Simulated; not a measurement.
Isolated molecules relaxed with PBE0-D4/def2-TZVP; ΔE leaves out vibrations. CCSD(T)/CBS is the MP2 limit (def2-TZVPP, def2-QZVPP) plus CCSD(T) − MP2 in def2-TZVPP, frozen cores. This one scheme is used for every species. Double bonds are as drawn, so ΔE can hold a change between cis and trans. Functionals use def2-TZVPP.

`C/C(F)=C(/C)F` + `BS` → `BSC` + `C/C(F)=C\F`  (substitution at a C–C bond)

```json
{"species": "`C/C(F)=C(/C)F`", "PBE-D4 energy (Eh)": "-355.45753"}
{"species": "`BS`", "PBE-D4 energy (Eh)": "-424.65436"}
{"species": "`BSC`", "PBE-D4 energy (Eh)": "-463.92784"}
{"species": "`C/C(F)=C\\F`", "PBE-D4 energy (Eh)": "-316.17361"}
```

(1) Work out ΔE.

(2) What do rigid-rotor, harmonic-oscillator terms from PBE0-D4/def2-TZVP frequencies (298.15 K, 1 bar) make of the CCSD(T)/CBS value? (Best estimate.)

Largest T1 diagnostic among the species: 0.015.

Results:

(1) ΔE = (-463.92784) + (-316.17361) − (-355.45753) − (-424.65436) = 0.01044 Eh = +27.4 kJ/mol. CCSD(T)/CBS gives +30.4 kJ/mol.

(2) Computed: ΔZPE = +4.6 kJ/mol, ΔH = +34.7 kJ/mol, ΔS = 17 J/(mol·K), ΔG = +29.6 kJ/mol.

Leaving LDA and LC-ωPBE aside and taking each functional with its dispersion term where it has one, the values, not all of them listed here, spread over 7.7 kJ/mol, from revPBE-D4 to B97M-V. LDA lies +8.2 kJ/mol from PBE without D4. From BLYP to BHLYP (50 % exact exchange), in def2-TZVPP and without D4, ΔE moves by +6.5 kJ/mol.

Wall times of runs on species here (5 to 12 atoms): revPBE-D4/def2-TZVPP single point (4 runs), 0.55 to 2.2 s each; PBE0-D4/def2-TZVP vibrational analysis (4 runs), 8 s to 3.1 min each. They ran on 2 to 4 threads of AMD EPYC 7R13 or Arm Neoverse V1 (where recorded). Some hosts were shared with other jobs. The program was a development build.
